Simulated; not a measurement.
## Molecular dynamics of AlH3NO

Input file:

```yaml
crystal:
  periodic: [false, false, false]
  atoms:
    - { symbol: "N", position_ang: [-0.708241, 0.265302, -0.577734] }
    - { symbol: Al, position_ang: [0.500582, -0.161092, 0.694893] }
    - { symbol: O, position_ang: [1.280438, -1.570859, 0.156317] }
    - { symbol: H, position_ang: [-0.82583, 1.19068, -1.009163] }
    - { symbol: H, position_ang: [-0.987797, -0.467822, -1.242905] }
    - { symbol: H, position_ang: [0.740838, 0.743781, 1.978592] }
magnetization:
  spin_polarized: true
  initial_magnetization: 1
basis:
  gaussian: { orbitals: def2-SVP }
hamiltonian:
  xc: lda
md:
  timestep: 4.0
  n_steps: 40
  ensemble: nvt_nose_hoover
  temperature: 1000.0
  initial_velocities: maxwell_boltzmann
  seed: 184904
  nose_hoover: { tau: 100.0, chain_length: 1 }
```

Launched with:

```bash
$ dft run input.yaml --threads 1 --pin off --max-ram 2048MiB --backend cpu --events-out ev --progress --plain --runs-dir out
```

It starts from a relaxed structure.

Output, in part (step lines, the closing report, with atoms numbered from 0):

```
md step     0: t =     0.00 fs  T =  1000.0 K  F+E_penalty+E_count = -10121.13202373 eV  E_kin = 0.517040 eV  conserved = -10120.61498374 eV  (115 SCF iters)
md step     1: t =     4.00 fs  T =  5673.7 K  F+E_penalty+E_count = -10119.97350936 eV  E_kin = 2.933533 eV  conserved = -10117.03447623 eV  (40 SCF iters)
md step     2: t =     8.00 fs  T = 25097.3 K  F+E_penalty+E_count = -10115.33302778 eV  E_kin = 12.976287 eV  conserved = -10102.10912646 eV  (54 SCF iters)
md step     3: t =    12.00 fs  T = 26189.1 K  F+E_penalty+E_count = -10110.93520546 eV  E_kin = 13.540803 eV  conserved = -10095.89614637 eV  (47 SCF iters)
md step     4: t =    16.00 fs  T = 20081.5 K  F+E_penalty+E_count = -10110.20638971 eV  E_kin = 10.382922 eV  conserved = -10096.30130341 eV  (36 SCF iters)
md step     5: t =    20.00 fs  T = 15953.2 K  F+E_penalty+E_count = -10110.24265115 eV  E_kin = 8.248427 eV  conserved = -10096.31406320 eV  (37 SCF iters)
md step     6: t =    24.00 fs  T = 12364.9 K  F+E_penalty+E_count = -10110.46502878 eV  E_kin = 6.393158 eV  conserved = -10096.34724050 eV  (37 SCF iters)
md step     7: t =    28.00 fs  T =  8987.7 K  F+E_penalty+E_count = -10110.43014643 eV  E_kin = 4.647017 eV  conserved = -10096.32280339 eV  (32 SCF iters)
md step     8: t =    32.00 fs  T =  6355.3 K  F+E_penalty+E_count = -10110.45989212 eV  E_kin = 3.285942 eV  conserved = -10096.36711871 eV  (32 SCF iters)
md step     9: t =    36.00 fs  T =  4315.9 K  F+E_penalty+E_count = -10110.36586440 eV  E_kin = 2.231476 eV  conserved = -10096.34594957 eV  (32 SCF iters)
md step    10: t =    40.00 fs  T =  2962.0 K  F+E_penalty+E_count = -10110.37326545 eV  E_kin = 1.531452 eV  conserved = -10096.36354869 eV  (30 SCF iters)
md step    11: t =    44.00 fs  T =  1991.2 K  F+E_penalty+E_count = -10110.32974369 eV  E_kin = 1.029529 eV  conserved = -10096.34490962 eV  (31 SCF iters)
md step    12: t =    48.00 fs  T =  1397.5 K  F+E_penalty+E_count = -10110.37173304 eV  E_kin = 0.722566 eV  conserved = -10096.36399493 eV  (31 SCF iters)
md step    13: t =    52.00 fs  T =   980.4 K  F+E_penalty+E_count = -10110.37976493 eV  E_kin = 0.506886 eV  conserved = -10096.35544809 eV  (31 SCF iters)
md step    14: t =    56.00 fs  T =   748.3 K  F+E_penalty+E_count = -10110.43992976 eV  E_kin = 0.386926 eV  conserved = -10096.36605208 eV  (30 SCF iters)
md step    15: t =    60.00 fs  T =   570.8 K  F+E_penalty+E_count = -10110.46945110 eV  E_kin = 0.295138 eV  conserved = -10096.35827538 eV  (31 SCF iters)
md step    16: t =    64.00 fs  T =   461.1 K  F+E_penalty+E_count = -10110.52165024 eV  E_kin = 0.238420 eV  conserved = -10096.36630190 eV  (31 SCF iters)
md step    17: t =    68.00 fs  T =   346.2 K  F+E_penalty+E_count = -10110.53822100 eV  E_kin = 0.178992 eV  conserved = -10096.36399903 eV  (31 SCF iters)
md step    18: t =    72.00 fs  T =   251.3 K  F+E_penalty+E_count = -10110.55118691 eV  E_kin = 0.129940 eV  conserved = -10096.36847371 eV  (31 SCF iters)
md step    19: t =    76.00 fs  T =   159.9 K  F+E_penalty+E_count = -10110.53973643 eV  E_kin = 0.082691 eV  conserved = -10096.36515013 eV  (31 SCF iters)
md step    20: t =    80.00 fs  T =   107.5 K  F+E_penalty+E_count = -10110.53948496 eV  E_kin = 0.055602 eV  conserved = -10096.36666191 eV  (31 SCF iters)
md step    21: t =    84.00 fs  T =    83.2 K  F+E_penalty+E_count = -10110.54406701 eV  E_kin = 0.043036 eV  conserved = -10096.36577188 eV  (31 SCF iters)
md step    22: t =    88.00 fs  T =    83.4 K  F+E_penalty+E_count = -10110.56207537 eV  E_kin = 0.043119 eV  conserved = -10096.36788648 eV  (32 SCF iters)
md step    23: t =    92.00 fs  T =    80.3 K  F+E_penalty+E_count = -10110.57568612 eV  E_kin = 0.041515 eV  conserved = -10096.36772283 eV  (32 SCF iters)
md step    24: t =    96.00 fs  T =    71.1 K  F+E_penalty+E_count = -10110.58578687 eV  E_kin = 0.036773 eV  conserved = -10096.36850803 eV  (31 SCF iters)
md step    25: t =   100.00 fs  T =    54.1 K  F+E_penalty+E_count = -10110.58820246 eV  E_kin = 0.027972 eV  conserved = -10096.36827192 eV  (31 SCF iters)
md step    26: t =   104.00 fs  T =    38.3 K  F+E_penalty+E_count = -10110.58866712 eV  E_kin = 0.019798 eV  conserved = -10096.36855701 eV  (31 SCF iters)
md step    27: t =   108.00 fs  T =    26.6 K  F+E_penalty+E_count = -10110.58832559 eV  E_kin = 0.013764 eV  conserved = -10096.36843637 eV  (29 SCF iters)
md step    28: t =   112.00 fs  T =    21.1 K  F+E_penalty+E_count = -10110.58978869 eV  E_kin = 0.010912 eV  conserved = -10096.36849214 eV  (31 SCF iters)
md step    29: t =   116.00 fs  T =    19.9 K  F+E_penalty+E_count = -10110.59293856 eV  E_kin = 0.010282 eV  conserved = -10096.36861986 eV  (30 SCF iters)
md step    30: t =   120.00 fs  T =    20.2 K  F+E_penalty+E_count = -10110.59682297 eV  E_kin = 0.010469 eV  conserved = -10096.36876367 eV  (31 SCF iters)
md step    31: t =   124.00 fs  T =    19.9 K  F+E_penalty+E_count = -10110.60034698 eV  E_kin = 0.010266 eV  conserved = -10096.36897689 eV  (31 SCF iters)
md step    32: t =   128.00 fs  T =    17.1 K  F+E_penalty+E_count = -10110.60214271 eV  E_kin = 0.008862 eV  conserved = -10096.36898294 eV  (31 SCF iters)
md step    33: t =   132.00 fs  T =    13.0 K  F+E_penalty+E_count = -10110.60267891 eV  E_kin = 0.006727 eV  conserved = -10096.36908936 eV  (31 SCF iters)
md step    34: t =   136.00 fs  T =     8.4 K  F+E_penalty+E_count = -10110.60199979 eV  E_kin = 0.004342 eV  conserved = -10096.36900205 eV  (31 SCF iters)
md step    35: t =   140.00 fs  T =     5.5 K  F+E_penalty+E_count = -10110.60169694 eV  E_kin = 0.002825 eV  conserved = -10096.36906640 eV  (31 SCF iters)
md step    36: t =   144.00 fs  T =     4.2 K  F+E_penalty+E_count = -10110.60178785 eV  E_kin = 0.002178 eV  conserved = -10096.36900385 eV  (31 SCF iters)
md step    37: t =   148.00 fs  T =     4.6 K  F+E_penalty+E_count = -10110.60280607 eV  E_kin = 0.002355 eV  conserved = -10096.36911830 eV  (27 SCF iters)
md step    38: t =   152.00 fs  T =     4.8 K  F+E_penalty+E_count = -10110.60370427 eV  E_kin = 0.002489 eV  conserved = -10096.36911423 eV  (32 SCF iters)
md step    39: t =   156.00 fs  T =     4.6 K  F+E_penalty+E_count = -10110.60445742 eV  E_kin = 0.002383 eV  conserved = -10096.36921054 eV  (27 SCF iters)
md step    40: t =   160.00 fs  T =     3.4 K  F+E_penalty+E_count = -10110.60444273 eV  E_kin = 0.001775 eV  conserved = -10096.36916639 eV  (346 SCF iters)
Total energy: -10110.60451231 eV, -371.5578626135 hartree
Atom 0 at    -0.716385    -0.135683    -0.497904 Å, force     0.013069    -0.005238     0.010761 eV/Å
Atom 1 at     0.683527    -0.301995     0.793471 Å, force    -0.016310     0.051947     0.021251 eV/Å
Atom 2 at     1.515552    -1.683812     0.373827 Å, force    -0.002693     0.004467     0.004976 eV/Å
Atom 3 at    -5.874260    14.921960    -4.043472 Å, force     0.000000     0.000000     0.000000 eV/Å
Atom 4 at    -4.359953    -3.211412    -5.281498 Å, force     0.000008     0.000003    -0.000001 eV/Å
Atom 5 at     0.645907     0.892516     1.851178 Å, force     0.005926    -0.051180    -0.036988 eV/Å
Dipole moment:    -0.143029     0.421702     0.244466 e Å
```

The run went to its last step. The conserved energy changed by up to 4100 meV per atom, so the integration failed: the time step of 4 fs is too long for the fastest motions that this run met, and the later frames carry no physical meaning.

Parted: N1–H4 1.03 → 16.31 Å, N1–H5 1.03 → 6.75 Å. It ends as AlHNO + H + H. Pairs count as bonded within 1.25 times the sum of covalent radii (0.12 Å more for H–H).

Last frame:

```xyz
6
Properties=species:S:1:pos:R:3
N -0.716 -0.136 -0.498
Al 0.683 -0.302 0.793
O 1.516 -1.684 0.374
H -5.874 14.922 -4.043
H -4.360 -3.211 -5.282
H 0.646 0.892 1.851
```

Run time: 64 s on 1 thread of Arm Neoverse N1 (shared host), peak memory 0.12 GiB.
